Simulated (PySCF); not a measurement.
Level of theory: M06-2X/def2-TZVP single points in PySCF, grid level 3; every species was optimised with PBE0-D3(BJ)/def2-SVP. Enthalpies at 298.15 K use unscaled PBE0-D3(BJ)/def2-SVP harmonic frequencies.

**Question.** Rank by C–F bond dissociation enthalpy (kJ/mol), weakest such bond computed, lowest first.
A. `C#CCF` (C3H3F)
B. methoxymethyl fluoride, `COCF` (C2H5FO)
C. 1-chloro-2-fluoroethene, `F/C=C/Cl` (C2H2ClF)
D. epifluorohydrin, `FC[C@@H]1CO1` (C3H5FO)
E. 2-fluoropropene, `C=C(C)F` (C3H5F)
F. `C=CC(F)F` (C3H4F2)

**Answer.** A (411), F (445), D (457), B (488), C (509), E (522).

Sites or products: epifluorohydrin: F• + `[CH2][C@@H]1CO1`; 1-chloro-2-fluoroethene: F• + `[CH]=CCl`; 2-fluoropropene: `C=[C]C` + F•; methoxymethyl fluoride: `[CH2]OC` + F•; `C=CC(F)F` (C3H4F2): `C=C[CH]F` + F•; `C#CCF` (C3H3F): `C#C[CH2]` + F•.

Others at the same level:
| molecule | C–F bond dissociation enthalpy (kJ/mol), weakest such bond computed |
| --- | --- |
| allyl fluoride, `C=CCF` (C3H5F) | 414 |
| 1,1-dichloro-1-fluoroethane, `CC(F)(Cl)Cl` (C2H3Cl2F) | 461 |
| chlorofluoromethane, `FCCl` (CH2ClF) | 463 |
| tetrafluoroethene, `FC(F)=C(F)F` (C2F4) | 531 |

Time and hardware: 10 timed runs behind this (inputs of 5 to 10 atoms) needed 78 s to 13 min of wall time each (median 8.5 min), on one thread of various Arm Neoverse and Intel Xeon processors. The hosts were shared with other jobs, which can slow a run.
